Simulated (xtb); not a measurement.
xtb input:

```bash
xtb mol.xyz --gfn 1 --sp --chrg -1 --uhf 0
```
mol.xyz:
```
9

C      0.00724967    -0.72295051     0.71906962
C      0.04562440     0.68254748     0.81501059
C     -0.04432848    -0.81177839    -0.68647340
C     -0.00734761     0.73271783    -0.72878450
H      0.01502855    -1.49867503     1.49062995
H     -0.51892031     1.32167605     1.50036933
H      0.52058812    -1.48799353    -1.33494466
H      0.87841978     1.16576513    -1.21872836
H     -0.90230394     1.21600897    -1.15026007
```

**Question.** Which total energy does the run end on?

**Answer.** -11.23390 Eh (GFN1-xTB).
